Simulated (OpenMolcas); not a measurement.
# A workflow on [NO2]+ (SMILES O=[N+]=O)

Aim: the energy (HF/ANO-RCC-MB), then the vertical excitations (CASSCF(4,4)/ANO-RCC-VTZP), then the excited states (CASPT2(4,4)/ANO-RCC-VTZP) of [NO2]+. 

The calculation is run with OpenMolcas 26.06.

## (1) Starting point

[NO2]+: 3 atoms, total charge +1, spin state singlet. As SMILES, `O=[N+]=O`. The shape is that of a GFN2-xTB optimisation.

Bond lengths: O1–N2 1.091 Å, N2–O3 1.091 Å. Angles: O1–N2–O3 180.0°.

## (2) The energy at HF/ANO-RCC-MB (DKH2) (run 1)

The input, step1.input:

```
* NO2 Hartree-Fock
&GATEWAY
Coord
3
bohr
O     -1.06429375     1.72189955    -0.38928358
N     -0.00001890    -0.00001890     0.00000000
O      1.06431265    -1.72188065     0.38928358
Basis=ANO-RCC-MB
Group=NoSym
&SEWARD
&SCF
Charge=1
PrOrbitals=1 1
```

Run with:

```
$ export MOLCAS_MEM=1860
$ pymolcas step1.input > step1.log
```

Standard output:

```text
--- Start Module: gateway ---
[...]
--- Stop Module: gateway /rc=_RC_ALL_IS_WELL_ ---
--- Start Module: seward ---
[...]
      Basis functions           15
--- Stop Module: seward /rc=_RC_ALL_IS_WELL_ ---
--- Start Module: scf ---
[...]
       Convergence after  12 Iterations
[...]
::    Total SCF energy                               -203.2986014521
[...]
      Total spin, S                                     0.0000000000
[...]
      Total electronic charge=   22.000000
      Total            charge=    1.000000
[...]
      Dipole Moment (debye):
      Origin of the operator (angstrom)=    0.0000    0.0000    0.0000
                   X= -1.3555E-05               Y= -3.7375E-05               Z=  3.3281E-06           Total=  3.9896E-05
      Center of Charge (angstrom)
[...]
--- Stop Module: scf /rc=_RC_ALL_IS_WELL_ ---
[...]
```

It took 1.9 s on 1 thread of Arm Neoverse V1, shared host; peak memory 0.37 GiB.

## (3) The excited states at CASSCF(4,4)/ANO-RCC-VTZP (DKH2, RICD fitting, 3 states averaged) (run 2)

The input, step2.inp:

```
>>> EXPORT MOLCAS_PRINT=2
&gateway
coord
3
bohr
O     -1.06429375     1.72189955    -0.38928358
N     -0.00001890    -0.00001890     0.00000000
O      1.06431265    -1.72188065     0.38928358
basis
ANO-RCC-MB
group
NoSym
&seward
&rasscf
fileorb
$CurrDir/step1.ScfOrb
alter
2
1 4 10
1 5 11
spin
1
nactel
4 0 0
inactive
9
ras2
4
ciroot
3 3 1
orblisting
Nothing
>>> COPY $Project.RunFile RUNFIL1
>>> COPY $Project.RasOrb INPORB
&gateway
coord
3
bohr
O     -1.06429375     1.72189955    -0.38928358
N     -0.00001890    -0.00001890     0.00000000
O      1.06431265    -1.72188065     0.38928358
basis
ANO-RCC-VTZP
group
NoSym
ricd
&seward
>>> COPY $Project.RunFile RUNFIL2
&expbas
&rasscf
fileorb
$Project.ExpOrb
spin
1
nactel
4 0 0
inactive
9
ras2
4
ciroot
3 3 1
orblisting
Nothing
orbappear
Compact
```

Run with:

```
$ export MOLCAS_MEM=1860
$ pymolcas step2.inp > step2.log
```

Standard output:

```text
[...]
      Basis functions           15
[...]
      Number of active orbitals                  4
[...]
      Spin quantum number                      0.0
[...]
      Active orbitals                            4
[...]
      Number of CSFs                            20
[...]
      Number of root(s) required                 3
[...]
      Convergence after 58 iterations
[...]
      Natural orbitals and occupation numbers for root  1
      sym 1:   1.912003   1.912000   0.087997   0.088000
      Natural orbitals and occupation numbers for root  2
      sym 1:   1.476886   1.476837   0.523163   0.523114
      Natural orbitals and occupation numbers for root  3
      sym 1:   1.484058   1.484087   0.515942   0.515913
      ************************************************************************************************************************
      *                                                    Final results                                                     *
[...]
::    RASSCF root number  1 Total energy:   -203.40217040
::    RASSCF root number  2 Total energy:   -203.13943085
::    RASSCF root number  3 Total energy:   -203.11205330
[...]
      Basis functions           90
[...]
      Convergence after 10 iterations
[...]
      Natural orbitals and occupation numbers for root  1
      sym 1:   1.937093   1.937093   0.062907   0.062907
      Natural orbitals and occupation numbers for root  2
      sym 1:   1.484846   1.484845   0.515155   0.515154
      Natural orbitals and occupation numbers for root  3
      sym 1:   1.489818   1.489818   0.510182   0.510182
[...]
::    RASSCF root number  1 Total energy:   -203.99262916
::    RASSCF root number  2 Total energy:   -203.66709743
::    RASSCF root number  3 Total energy:   -203.64539724
[...]
      Total electronic charge=   22.000000
      Total            charge=    1.000000
[...]
```

Wall time 12 s (1 thread of Arm Neoverse V1, shared host); peak memory 0.37 GiB.

The roots found:

```csv
excited state,energy (eV)
1,8.858
2,9.449
```

## (4) The vertical excitations at CASPT2(4,4)/ANO-RCC-VTZP (DKH2, RICD fitting, ipea shift 0.25 Eh, pt2 variant MS, 3 states averaged) (run 3)

The input, step3.inp:

```
* NO2 CASPT2

&GATEWAY
  Coord
  3
  bohr
  O     -1.06429375     1.72189955    -0.38928358
  N     -0.00001890    -0.00001890     0.00000000
  O      1.06431265    -1.72188065     0.38928358
  Basis=ANO-RCC-VTZP
  Group=NoSym
  RICD

&SEWARD

&RASSCF
  FileOrb=$CurrDir/step2.RasOrb
  Spin=1
  Nactel=4 0 0
  Inactive=9
  Ras2=4
  CIRoot=3 3 1
  OrbListing=Nothing
  OrbAppear=Compact

&CASPT2
  Multistate=all
  Imaginary=0.2

&RASSI
  NrOfJobIphs=1 all
  IphNames
  JOBMIX
  EJob
```

Run with:

```
$ export MOLCAS_MEM=1860
$ pymolcas step3.inp > step3.log
```

Standard output:

```text
--- Start Module: gateway ---
[...]
--- Stop Module: gateway /rc=_RC_ALL_IS_WELL_ ---
[...]
      Basis functions           90
[...]
      Number of active orbitals                  4
[...]
      Spin quantum number                      0.0
[...]
      Active orbitals                            4
[...]
      Number of CSFs                            20
[...]
      Number of root(s) required                 3
[...]
      Convergence after  4 iterations
[...]
      printout of CI-coefficients larger than  0.05 for root  1
      energy=    -203.992629
      conf/sym  1111     Coeff  Weight
             1  2200   0.96888 0.93873
             8  2002  -0.12641 0.01598
            10  udud   0.11253 0.01266
            12  0220  -0.12641 0.01598
            15  uudd  -0.12033 0.01448
[...]
      Natural orbitals and occupation numbers for root  1
      sym 1:   1.937093   1.937093   0.062907   0.062907
      Natural orbitals and occupation numbers for root  2
      sym 1:   1.484846   1.484846   0.515154   0.515154
      Natural orbitals and occupation numbers for root  3
      sym 1:   1.489818   1.489818   0.510182   0.510182
      ************************************************************************************************************************
      *                                                    Final results                                                     *
[...]
::    RASSCF root number  1 Total energy:   -203.99262908
::    RASSCF root number  2 Total energy:   -203.66709743
[...]
      Total electronic charge=   22.000000
      Total            charge=    1.000000
[...]
::    MS-CASPT2 Root  3     Total energy:   -204.29206751
[...]
::    RASSI State    1     Total energy:    -204.58137895449829
::    RASSI State    2     Total energy:    -204.30128133060697
::    RASSI State    3     Total energy:    -204.29206750829616
[...]
```

It took 9.6 s on 1 thread of Arm Neoverse V1, shared host; peak memory 0.097 GiB.

The roots found:

```csv
excited state,energy (eV),strength
1,7.622,0.0000
2,7.873,0.0000
```

## (5) Outcome

```
                                                                          quantity          value
                                                run 1, HF/ANO-RCC-MB: total energy  -203.29860 Eh
                                                 run 1, HF/ANO-RCC-MB: HOMO energy      -28.82 eV
                                                 run 1, HF/ANO-RCC-MB: LUMO energy      -11.39 eV
                                               run 1, HF/ANO-RCC-MB: HOMO–LUMO gap       17.43 eV
                  run 2, CASSCF(4,4)/ANO-RCC-VTZP: energy of the lowest of 3 roots  -203.99263 Eh
run 2, CASSCF(4,4)/ANO-RCC-VTZP: lowest excitation energy within this active space        8.86 eV
                  run 3, CASPT2(4,4)/ANO-RCC-VTZP: energy of the lowest of 3 roots  -204.58138 Eh
run 3, CASPT2(4,4)/ANO-RCC-VTZP: lowest excitation energy within this active space        7.62 eV
```

What this shows: The orbitals (run 2, CASSCF(4,4)/ANO-RCC-VTZP) are averaged over several states, so each root lies above its own optimum (it can stand above Hartree-Fock), and forces and dipoles share that bias. The basis has no diffuse functions, so Rydberg states are missing or pushed up, and the true lowest state may lie lower. 
